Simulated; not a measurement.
The gradient vanishes at this geometry of CH2Cl2, reached from a start meant as CH2Cl2, here in pieces CCl2 + H2 (point group Cs).

```xyz
5

C      1.1644     1.1644     0.8694
Cl     1.9496    -0.0506    -0.0876
Cl    -0.0506     1.9496    -0.0876
H     -1.7975    -1.2659    -0.3471
H     -1.2659    -1.7975    -0.3471
```
Charge 0, spin multiplicity 1.

Task: Minimum or saddle, according to PBE/def2-TZVP, restricted?

Result: First-order saddle, 51i cm⁻¹. Modes (cm⁻¹): 51i, 22, 39, 68, 86, 319 (the lowest ones). The lowest imaginary mode moves mainly H4, H5. Stepping along it and relaxing lowers the energy by 0.19 kcal/mol: the bonds are kept (pieces CCl2 + H2), in a shape that is bent, 109° (that point against this one: another conformation or arrangement), and the point group is then C2v (very flat minimum (lowest mode 19 cm⁻¹; its symmetry is not resolved)). Another start of this set ends 80.8 kcal/mol lower than the final point (ClCCl; C2v). The multiplicity was held at 1; other spin states were not compared, and one may lie lower. At the end point: Distances between the pieces and their soft modes are only loosely converged.
